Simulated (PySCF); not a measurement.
Several orderings of computed values.

Species are written as SMILES; each is one conformer at its optimised geometry, gas phase, non-relativistic unless stated. Electronic properties by PySCF.

Dipoles, sizes and rotational constants follow the conformer. The torsions of the flexible species, by atom-mapped SMILES:
- `[SiH3:1][NH:2][c:3]1[cH:4][cH:5][cH:6][cH:7][cH:8]1`: Si1–N2–C3–C4 180°
- `[CH3:1][CH2:2][p:3]1[cH:4][cH:5][cH:6][c:7]1[F:8]`: C1–C2–P3–C4 -45°
- `[SiH3:1][CH2:2][C:3]1=[CH:4][CH:5]=[CH:6][SiH2:7]1`: Si1–C2–C3–C4 -94°
- `[O:1]=[C:2]1[O:3][CH2:4][CH:5]=[C:6]1[O:7][CH:8]([F:9])[F:10]`: C5–C6–O7–C8 164°, C6–O7–C8–F9 169°

The conformers of `C=CC1=C(F)CCP1` aren't listed.

Task: Rank by HOMO–LUMO gap, highest first (CAM-B3LYP/def2-SVPD at GFN2-xTB geometries).
A. `CC1=NC(F)=C([SiH3])P=C1`
B. `CCp1cccc1F`
C. `[SiH3]CC1=CC=C[SiH2]1`
D. `[SiH3]Nc1ccccc1`
E. `N#CCC#N`
F. `C=C1C=CC[Si@H]1[SiH3]`
G. `O=C1OCCO1`

Result: E (12.03 eV), G (11.05 eV), D (8.09 eV), F (7.99 eV), A (7.84 eV), B (7.59 eV), C (7.15 eV).

Task: Rank by lowest singlet excitation, lowest first (TDDFT CAM-B3LYP/def2-SVPD at GFN2-xTB geometries).
A. `N#CCC#N`
B. `[SiH3]CC1=CC=C[SiH2]1`
C. `C=CC1=C(F)CCP1`
D. `Cc1cpc([SiH3])c(F)n1`
E. `CCp1cccc1F`
F. `C=C1C=CC[Si@H]1[SiH3]`
G. `O=C1OCCO1`

Result: B (4.08 eV), E (4.47 eV), D (4.59 eV), C (5.38 eV), F (5.51 eV), G (7.15 eV), A (7.73 eV).

Task: Give the two extremes of that set as wavelengths.

Result: `[SiH3]CC1=CC=C[SiH2]1`: 304 nm; `N#CCC#N`: 160 nm.

Task: Rank by HOMO energy, lowest first (CAM-B3LYP/def2-SVPD at GFN2-xTB geometries).
A. `N#CCC#N`
B. `c1(pcc(C)nc1F)[SiH3]`
C. `O=C1OCCO1`
D. `[SiH2]1C(C[SiH3])=CC=C1`

Result: A (-11.62 eV), C (-10.27 eV), B (-9.05 eV), D (-7.45 eV).

Task: Give the two extremes of that set in hartree.

Result: `N#CCC#N`: -0.427 Eh; `[SiH3]CC1=CC=C[SiH2]1`: -0.274 Eh.

Task: Rank by smallest rotational constant, highest first (GFN2-xTB).
A. `O1CCOC1=O`
B. `O=C1OCC=C1OC(F)F`
C. `[SiH3]CC1=CC=C[SiH2]1`
D. `CCp1cccc1F`

Result: A (2.721 GHz), D (1.349 GHz), C (0.935 GHz), B (0.751 GHz).

Task: By how much do the two ends of that ranking differ?

Result: By 1.970 GHz, between `O=C1OCCO1` and `O=C1OCC=C1OC(F)F`.

Task: Rank by lowest triplet excitation (Tamm–Dancoff), highest first (TDA CAM-B3LYP/def2-SVPD at GFN2-xTB geometries).
A. `c1cc(ccc1)N[SiH3]`
B. `N#CCC#N`
C. `O=C1OCCO1`
D. `[SiH3]CC1=CC=C[SiH2]1`
E. `CCP1C=CC=C1F`
F. `c1(nc(c([SiH3])pc1)F)C`
G. `C=C1C=CC[Si@H]1[SiH3]`

Result: C (6.69 eV), B (6.48 eV), A (3.96 eV), F (3.50 eV), G (3.15 eV), E (2.83 eV), D (2.47 eV).

Task: Rank by static isotropic polarisability, lowest first (CAM-B3LYP/def2-SVPD at GFN2-xTB geometries).
A. `[SiH3]Nc1ccccc1`
B. `C=C1C=CC[Si@H]1[SiH3]`
C. `N#CCC#N`
D. `[SiH3]CC1=CC=C[SiH2]1`
E. `CCp1cccc1F`

Result: C (40.7 au), E (91.3 au), A (103.5 au), D (109.4 au), B (114.6 au).

Timing: 9 timed runs behind this (inputs of 7 to 17 atoms) took 5.3 s to 2.8 min of wall time each (median 51 s), on one thread of various AMD EPYC and Arm Neoverse processors (where recorded). Some hosts were shared with other jobs, which can slow a run.
